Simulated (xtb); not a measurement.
**doublet C2HN− at GFN-FF**

Aim: the solvation energy at fixed shape (ALPB, water) of doublet C2HN− at GFN-FF, from 2 runs. 

The results are computed with xtb 6.7.1.

1 further run of the same task is left out (set aside as unsound or not needed).

## Step 1: The structure to begin with

C2HN−: 4 atoms, total charge -1, spin state doublet. SMILES of the parent species: `C#C[N]`. Geometry: relaxed at GFN2-xTB. That shape belongs to the parent species and isn't relaxed for this state.

Bond lengths: C1–C2 1.271 Å, C2–N3 1.198 Å, C1–H4 1.050 Å. Angles: C1–C2–N3 179.4°, C2–C1–H4 178.8°.

## Step 2: Energy and gradient at GFN-FF

The input, mol.xyz:

```xyz
4
C2HN
C     -0.395460     0.475640    -0.264250
C      0.356060    -0.419630     0.235850
N      1.073050    -1.260060     0.699440
H     -1.033650     1.204050    -0.671050
```

Command:

```console
xtb -c -1 --uhf 1 --grad --gff --parallel 1 -- mol.xyz | tee mol.out
```

What it wrote:

```text
* xtb version 6.7.1
[...]
         ::                     SUMMARY                     ::
         :::::::::::::::::::::::::::::::::::::::::::::::::::::
         :: total energy              -2.063971886304 Eh    ::
         :: gradient norm              0.090782689747 Eh/a0 ::
         ::.................................................::
         :: bond energy               -0.990754683659 Eh    ::
         :: angle energy               0.000011811771 Eh    ::
         :: torsion energy             0.000000000000 Eh    ::
         :: repulsion energy           0.054995636480 Eh    ::
         :: electrostat energy        -1.127403811316 Eh    ::
         :: dispersion energy         -0.001088638758 Eh    ::
         :: HB energy                  0.000000000000 Eh    ::
         :: XB energy                  0.000000000000 Eh    ::
         :: bonded atm energy          0.000267799178 Eh    ::
         :: external energy            0.000000000000 Eh    ::
         :: add. restraining           0.000000000000 Eh    ::
         :: total charge              -1.000000000000 e     ::
[...]
molecular dipole:
                 x           y           z       tot (Debye)
 q only:       -1.040       1.221      -0.676       4.424
           -------------------------------------------------
          | TOTAL ENERGY               -2.063971886304 Eh   |
          | GRADIENT NORM               0.090782689747 Eh/α |
           -------------------------------------------------
########################################################################
[WARNING] Runtime exception occurred
-1- gfnff_setup: Could not read topology file.
########################################################################
[...]
```

Standard error:

```text
normal termination of xtb
```

It took 0.026 s on 1 thread of Intel Xeon Platinum 8259CL at 2.50GHz (Skylake/Cascade Lake), shared host.

## Step 3: Energy and gradient at GFN-FF (ALPB water)

The input, input.xyz:

```xyz
4
start
C     -0.39546     0.47564    -0.26425
C      0.35606    -0.41963     0.23585
N      1.07305    -1.26006     0.69944
H     -1.03365     1.20405    -0.67105
```

Command:

```console
xtb input.xyz -c -1 --uhf 1 --grad --gfnff --alpb water | tee run.log
```

What it wrote:

```text
* xtb version 6.7.1
[...]
      * Solvation model:               ALPB
        Solvent                        water
[...]
        Solvent mass                       1.8000E+01 g/mol
[...]
         ::                     SUMMARY                     ::
         :::::::::::::::::::::::::::::::::::::::::::::::::::::
         :: total energy              -2.172732123006 Eh    ::
         :: total w/o Gsolv           -2.062961205355 Eh    ::
         :: total w/o Gsasa/hb        -2.166900832831 Eh    ::
         :: gradient norm              0.088025215894 Eh/a0 ::
         ::.................................................::
         :: bond energy               -0.990754683659 Eh    ::
         :: angle energy               0.000011811771 Eh    ::
         :: torsion energy             0.000000000000 Eh    ::
         :: repulsion energy           0.054995636480 Eh    ::
         :: electrostat energy        -1.126393130367 Eh    ::
         :: dispersion energy         -0.001088638758 Eh    ::
         :: HB energy                  0.000000000000 Eh    ::
         :: XB energy                  0.000000000000 Eh    ::
         :: bonded atm energy          0.000267799178 Eh    ::
         :: external energy            0.000000000000 Eh    ::
[...]
molecular dipole:
                 x           y           z       tot (Debye)
 q only:       -1.196       1.403      -0.778       5.085
           -------------------------------------------------
          | TOTAL ENERGY               -2.172732123006 Eh   |
          | GRADIENT NORM               0.088025215894 Eh/α |
           -------------------------------------------------
########################################################################
[WARNING] Runtime exception occurred
-1- gfnff_setup: Could not read topology file.
########################################################################
[...]
```

Standard error:

```text
normal termination of xtb
```

Wall time 0.031 s (1 thread of Intel Xeon Platinum 8259CL at 2.50GHz (Skylake/Cascade Lake), shared host).

## Step 4: Results

Level: GFN-FF.

```
                                        quantity          value
       gas phase: steric energy (arbitrary zero)    -2.06397 Eh
                    gas phase: dispersion energy   -2.86 kJ/mol
             gas phase: largest force on an atom     3.222 eV/Å
     ALPB, water: steric energy (arbitrary zero)    -2.17273 Eh
                  ALPB, water: dispersion energy   -2.86 kJ/mol
         ALPB, water: solvent term in the energy  -288.2 kJ/mol
           ALPB, water: largest force on an atom     3.191 eV/Å
energy change from gas to solvent at fixed shape      -2.960 eV
```

**Reading.** The solvent model (ALPB, water) lowers the energy by 2.96 eV (−286 kJ/mol) at the same shape.
